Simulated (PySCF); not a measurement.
## methyl propanoate: full NMR table

* Formula: C4H8O2
* SMILES: CCC(=O)OC
* InChI: InChI=1S/C4H8O2/c1-3-4(5)6-2/h3H2,1-2H3
* Point group of the computed structure: C1
* Degrees of unsaturation: 1
* Carbon signals: 4
* Proton signals: 3

Bonds (- single, = double, # triple, : aromatic): C1-C2 1.515 Å, C2-C3 1.506 Å, C3=O4 1.203 Å, C3-O5 1.340 Å, O5-C6 1.416 Å. C1 carries H7, H8, H9; C2 carries H10, H11; C6 carries H12, H13, H14.

PySCF 2.14.0 with density-fitted response routines calculation with shielding tensors at PBE0/pcSseg-1 (GIAO), J: B3LYP/pcJ-1 (without the spin–dipole term) and geometry: PBE0-D3(BJ)/def2-SVP; relativity neglected, one averaged value for each set of equivalent atoms, no solvent, one conformer.

Scale: TMS for ¹H (31.27 ppm) and ¹³C (184.41 ppm); ¹⁷O (334.56 ppm) against H2O (reference shieldings calculated alike).

| carbon | δC, type | δH (multiplicity, J in Hz) | HMBC from (abs. J ≥ 3 Hz) | span of the C tensor (ppm) |
| --- | --- | --- | --- | --- |
| C1 | 9.6, CH3 | 1.04 (t, 8.5) | H10/H11 | 15 |
| C2 | 28.3, CH2 | 2.17 (q, 8.5) | H7/H8/H9 | 41 |
| C3 | 178.9, C | – | H12/H13/H14, H10/H11, H7/H8/H9 | 162 |
| C6 | 51.7, CH3 | 3.60 (s) | – | 73 |

Other nuclei:
```
atoms  nucleus            environment  δ (ppm)  σ (ppm)
   O4      ¹⁷O  ester carbonyl oxygen    439.9   -105.3
   O5      ¹⁷O    ester alkoxy oxygen    184.2    150.4
```

Selected couplings (Hz, signed; the shortest-range and largest first, 30 at most; isotopes ¹³C, ¹H): ¹J(C6,H12) 151.6, ¹J(C1,H7) 134.6, ¹J(C2,H10) 131.5, ¹J(C2,C3) 61.2, ¹J(C1,C2) 40.1, ²J(C3,C6) -2.6, ³J(H7,H10) 8.5, ³J(C2,C6) 1.5.

- Carbon types of the structure: 1 × C, 1 × CH2, 2 × CH3, which accounts for all hydrogens.
- δC 178.9: ester carbonyl carbon; it is a carbonyl in resonance with an O or N lone pair, the region of acids, esters and amides.
- δC 51.7: methyl carbon bonded to O; deshielded by the electronegative neighbour.
- δC 9.6: methyl carbon; saturated and bonded to C and H only.
- δH 3.60: hydrogen on a methyl carbon bonded to O; its carbon carries O, which withdraws density.
- δH 2.17: hydrogen on an sp3 CH2 α to a carbonyl; α to C=O.
- The protons at 1.04 and 2.17 share a coupling of 8.5 Hz (vicinal).

Splittings below 1 Hz are ignored in the labels, and close J values are merged. Unscaled 3J(H,H) at this level run about 9 % above measured values. Shifts are as computed. Against solution values, carbons near 30 ppm lie about +2 ppm off and those near 130 ppm about +4 ppm. Of 246 compounds with measured shifts, 49 miss one by over three times the rms of a fit or turn the order of signals round; such compounds aren't used in these exercises. Unscaled 17O shifts of doubly bonded oxygen tend to come out too high, by tens of ppm or more. Experimental scales use liquid or dissolved standards, which lie at an offset from isolated H2O (liquid H2O: subtract about 36 ppm).

Wall time of the runs with 14 atoms in the input: PBE0/pcSseg-1 NMR shielding, 11 s; B3LYP/pcJ-1 indirect spin-spin coupling, 23 s. They ran on one thread (processor not recorded). The times give a sense of scale, and aren't a controlled comparison.
